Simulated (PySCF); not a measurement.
PySCF input:

```python
from pyscf import gto, scf, dft

mol = gto.M(
    atom='''
    C    -0.00057004   -0.31181269    0.74007182
    N     0.02938010    0.91168497    0.00335163
    C    -0.01933190   -0.30575827   -0.74234220
    H    -0.91576511   -0.64498574    1.27877186
    H    -0.94790174   -0.63461530   -1.26041085
    H     0.90477721   -0.70356922    1.25549129
    H     0.87264057   -0.69319879   -1.28369143
    ''',
    basis='def2-tzvpd',
    charge=-1,
    spin=0,
    verbose=4,
)

mf = dft.RKS(mol, xc='m06l').density_fit(auxbasis='def2-universal-jkfit')
mf.grids.level = 4
mf.conv_tol = 1e-9
mf.max_cycle = 100
mf.max_memory = 1500
mf.kernel()
if not mf.converged:
    mf = mf.newton()
    mf.kernel(mf.make_rdm1())
mf.analyze()
```

### Question
Predict the final energy.

### Answer
-133.32147 Eh (M06-L/def2-TZVPD).

It need not be the lowest isomer of its formula. Whether it binds its extra electron was not tested at this geometry.
